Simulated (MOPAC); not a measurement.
# PM6-DH+ run of S2F2 (SMILES FS(F)=S)

Aim: the vertical ionisation energy of S2F2 at PM6-DH+, from 2 runs. 

Program for the calculation: MOPAC 23.2.5.

4 further runs of the same task are left out: 1 that didn't finish, 3 set aside as unsound or not needed.

### 1 The molecule

The species is S2F2 (4 atoms), meant as a singlet with charge 0. SMILES: `FS(F)=S`. The shape was relaxed beforehand at PM6-DH+.

Bond lengths: F1–S2 1.580 Å, S2–F3 1.580 Å, S2–S4 1.910 Å. Angles: F1–S2–F3 89.8°, F1–S2–S4 108.1°, F3–S2–S4 108.1°.

### 2 The harmonic vibrations at PM6-DH+

File mol.mop:

```
THERMO(298,398,100) FORCE PM6-DH+ AUX(PRECISION=9) THREADS=1
F2S2 charge 0

F      0.735087 +1     0.285267 +1     1.194099 +1
S     -0.478050 +1    -0.109327 +1     0.261180 +1
F      0.326433 +1    -1.373187 +1    -0.241817 +1
S     -0.561170 +1     1.151158 +1    -1.170785 +1
```

The run is started by

```console
mopac mol.mop
```

mol.out:

```text
MOPAC v23.2.5
PM6-DH+ CALCULATION RESULTS
[...]
           Empirical Formula: F2 S2  =     4 atoms
      MOLECULAR POINT GROUP   :   Cs
[...]
 DIPOLE           X         Y         Z       TOTAL
 POINT-CHG.     0.776    -0.773     4.239     4.378
 HYBRID         0.058    -0.058    -2.432     2.433
 SUM            0.835    -0.831     1.807     2.157
          GRADIENT NORM =   0.04210
[...]
          ZERO POINT ENERGY       3.696 KCAL/MOL
[...]
 FREQUENCY           183.64         S 2 -- S 4         +34.9% ( 83.4%)      0.0%
[...]
 FREQUENCY           249.21         S 2 -- F 3         +43.4% ( 82.5%)      0.1%
[...]
 FREQUENCY           307.77         S 2 -- F 3         +34.3% ( 77.5%)      0.9%
[...]
 FREQUENCY           532.20         S 2 -- F 3         +45.8% ( 78.1%)     86.3%
[...]
 FREQUENCY           625.72         S 2 -- S 4         +39.4% ( 66.4%)     77.2%
[...]
 FREQUENCY           687.16         S 2 -- S 4         +44.1% ( 83.3%)     92.6%
[...]
   TEMP. (K)   PARTITION FUNCTION   H.O.F.    ENTHALPY  HEAT CAPACITY ENTROPY
                                   KCAL/MOL   CAL/MOLE    CAL/K/MOL  CAL/K/MOL
 298.00  VIB.     0.3711D+01                  1222.7513     8.2931     6.7088
         ROT.     0.8749D+05                   888.2803     2.9808    25.5937
         INT.     0.3246D+06                  2111.0316    11.2739    32.3026
         TRA.     0.9976D+27                  1480.4672     4.9680    39.7782
         TOT.                      -75.596    3591.4988    16.2419    72.0808
 298.00  VIB.     0.3711D+01                  1222.7513     8.2931     6.7088
         ROT.     0.8749D+05                   888.2803     2.9808    25.5937
[...]
           FORCE CONSTANT IN CARTESIAN COORDINATES (Millidynes/A)
    ATOM   CHEMICAL       X               Y               Z
   NUMBER   SYMBOL  FORCE CONSTANT  FORCE CONSTANT  FORCE CONSTANT
      1       F        2.681883        0.349336        0.236121
      2       S        2.866966        2.861034        3.731715
      3       F        0.348605        2.682623        0.236113
      4       S        0.662912        0.659928        3.449302
[...]
 * JOB ENDED NORMALLY *
[...]
```

It took 0.12 s on 1 thread of Arm Neoverse N1, shared host.

### 3 The doublet cation: the energy at PM6-DH+

File calc.mop:

```
PM6-DH+ CHARGE=1 UHF 1SCF DISP AUX(PRECISION=6) T=10M THREADS=1
PM6-DH+ energy

F 0.735087 1 0.285267 1 1.194099 1
S -0.478050 1 -0.109327 1 0.261180 1
F 0.326433 1 -1.373187 1 -0.241817 1
S -0.561170 1 1.151158 1 -1.170785 1
```

The run is started by

```console
mopac calc.mop
```

calc.out:

```text
MOPAC v23.2.5
PM6-DH+ CALCULATION RESULTS
[...]
           Empirical Formula: F2 S2  =     4 atoms
      MOLECULAR POINT GROUP   :   Cs
[...]
     SCF FIELD WAS ACHIEVED
[...]
                              SUM =        130.09545 KCAL/MOL = FINAL HEAT OF FORMATION
          TOTAL ENERGY            =      -1281.55494 EV
          ELECTRONIC ENERGY       =      -2753.25078 EV
          CORE-CORE REPULSION     =       1471.69584 EV
          COSMO AREA              =        101.62 SQUARE ANGSTROMS
          COSMO VOLUME            =         87.65 CUBIC ANGSTROMS
          IONIZATION POTENTIAL    =         15.324092 EV
          ALPHA SOMO LUMO (EV)    =        -15.336 -6.849
          BETA  SOMO LUMO (EV)    =        -15.324 -7.966
          NO. OF ALPHA ELECTRONS  =         13
          NO. OF BETA  ELECTRONS  =         12
          MOLECULAR WEIGHT        =        102.1168         POINT GROUP:  Cs
[...]
                             CARTESIAN COORDINATES
   1    F        0.735087000     0.285267000     1.194099000
   2    S       -0.478050000    -0.109327000     0.261180000
   3    F        0.326433000    -1.373187000    -0.241817000
   4    S       -0.561170000     1.151158000    -1.170785000
           Empirical Formula: F2 S2  =     4 atoms
      MOLECULAR POINT GROUP   :   Cs
[...]
              NET ATOMIC CHARGES AND DIPOLE CONTRIBUTIONS
  ATOM NO.   TYPE          CHARGE      No. of ELECS.   s-Pop       p-Pop       d-Pop
    1          F          -0.188738        7.1887     1.97900     5.20974
    2          S           1.151446        4.8486     1.85032     2.65896     0.33927
    3          F          -0.188726        7.1887     1.97899     5.20974
    4          S           0.226018        5.7740     1.97620     2.90562     0.89216
 DIPOLE           X         Y         Z       TOTAL
 POINT-CHG.    -3.597     1.032    -0.169     3.746
 HYBRID         0.817     0.606    -0.933     1.380
 SUM           -2.780     1.639    -1.102     3.410
[...]
                    (S**2)  =    1.632979
[...]
 * JOB ENDED NORMALLY *
[...]
```

Run time: 0.06 s. Hardware: 1 thread of Arm Neoverse N1, shared host.

### 4 What came out

Level: PM6-DH+.

| quantity | value |
| --- | --- |
| run 2, PM6-DH+: heat of formation | -75.6 kcal/mol |
| run 2, PM6-DH+: lowest harmonic wavenumber | 184 cm⁻¹ |
| run 2, PM6-DH+: highest harmonic wavenumber | 687 cm⁻¹ |
| run 2, PM6-DH+: zero-point energy | 15.5 kJ/mol |
| doublet cation: total energy | -47.09628 Eh |
| doublet cation: HOMO energy (over α and β) | -15.32 eV |
| doublet cation: LUMO energy (over α and β) | -7.97 eV |
| doublet cation: dispersion energy | -0.18 kJ/mol |
| doublet cation: heat of formation | 130.1 kcal/mol |
| doublet cation: ⟨S²⟩ | 1.633 |
| vertical ionisation energy (to the doublet cation) | 8.920 eV |

The vertical ionisation energy comes to 8.92 eV (206 kcal/mol). All 6 modes (run 2, PM6-DH+) are real, so the shape is a minimum at this level. ⟨S²⟩ (doublet cation) is 1.63 where a pure doublet has 0.75: the reference is spin-contaminated.
